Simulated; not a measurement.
`BCO` + H₂ → `BC` + H₂O at 600 K and 1 bar (hydrogenolysis of a C–O bond).

Isolated molecules relaxed with PBE0-D4/def2-TZVP; ΔE leaves out vibrations. CBS: MP2 limit from def2 TZ/QZ plus the TZ coupled-cluster correction, frozen cores. This one scheme is used for every species. Each species was taken in one conformer, which may not be the lowest. Close contacts that the SMILES don't draw, and that count in the energies: O···B 1.68 Å in `BCO`.

| species | CCSD(T)/CBS energy (Eh) | H − E (kJ/mol) | S (J/(mol·K)) |
| --- | --- | --- | --- |
| `BCO` | -140.98918 | 205.8 | 315.6 |
| H₂ | -1.17544 | 43.9 | 150.8 |
| `BC` | -65.83255 | 180.5 | 296.9 |
| H₂O | -76.37941 | 76.8 | 212.8 |

H − E and S are ideal-gas, rigid-rotor, harmonic terms from PBE0-D4/def2-TZVP, for one conformer and one mirror image of each species. For small species the MP2-based limit differs from directly extrapolated CCSD(T) by up to some mEh (0.8 for H₂); such offsets cancel only in part. 1 Eh = 2625.50 kJ/mol, R = 8.31446 J/(mol·K).

Problem. By hand: ΔE, ΔH, ΔS and ΔG.

Solution. ΔE = (-65.83255) + (-76.37941) − (-140.98918) − (-1.17544) = -0.04734 Eh = -124.3 kJ/mol. Δ(H − E) = 180.5 + 76.8 − 205.8 − 43.9 = 7.6, so ΔH = -116.7 kJ/mol. ΔS = 296.9 + 212.8 − 315.6 − 150.8 = 43.3 J/(mol·K). ΔG = -116.7 − 600 × (43.3)/1000 = -142.7 kJ/mol.

Problem. By hand: the equilibrium constant, and the temperature at which ΔG would vanish if ΔH and ΔS stayed fixed.

Solution. log₁₀ K = −ΔG/(RT ln 10) = 12.4. ΔH and −TΔS have one sign here, so there is no such temperature.

ΔH outweighs TΔS. A doubt of 5 kJ/mol in ΔE shifts log₁₀ K by 0.4 here. Other conformers and mirror images would add mixing entropy, several J/(mol·K) or more a flexible species. These are equilibria of isolated gas molecules and say nothing of rates. Largest T1 diagnostic: 0.012 (customary marks: 0.02 for closed shells, 0.045 for open ones).

Wall times of runs on species here (2 to 8 atoms): PBE0-D4/def2-TZVP relaxation (4 runs), 0.15 to 16 s each; PBE0-D4/def2-TZVP vibrational analysis (4 runs), 0.15 to 49 s each. They ran on 2 threads of Arm Neoverse V2 (where recorded). Some hosts were shared with other jobs. The program was a development build.
